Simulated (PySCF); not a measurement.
PySCF input:

```python
from pyscf import gto, scf, mp, cc as ccmod

mol = gto.M(
    atom='''
    P    -0.07023712    0.00692197    0.01777448
    H     0.04480899    1.54454469    0.08074098
    H     1.29167634   -0.12729666   -0.32687660
    H    -0.28292848   -1.52107766   -0.02048154
    ''',
    basis='cc-pvdz',
    charge=0,
    spin=2,
    verbose=4,
)

mf = scf.UHF(mol)
mf.conv_tol = 1e-10
mf.max_cycle = 100
mf.kernel()
mo, _, stable, _ = mf.stability(return_status=True)
if not stable:
    mf.kernel(mf.make_rdm1(mo, mf.mo_occ))
mp2 = mp.MP2(mf, frozen=5).run()
cc = ccmod.CCSD(mf, frozen=5)
cc.max_cycle = 100
cc.kernel()
et = cc.ccsd_t()
print(f'E(CCSD(T)) = {cc.e_tot + et:.9f}')
```

Problem. Predict the final energy.

Solution. -342.51030 Eh (CCSD(T)/cc-pVDZ).
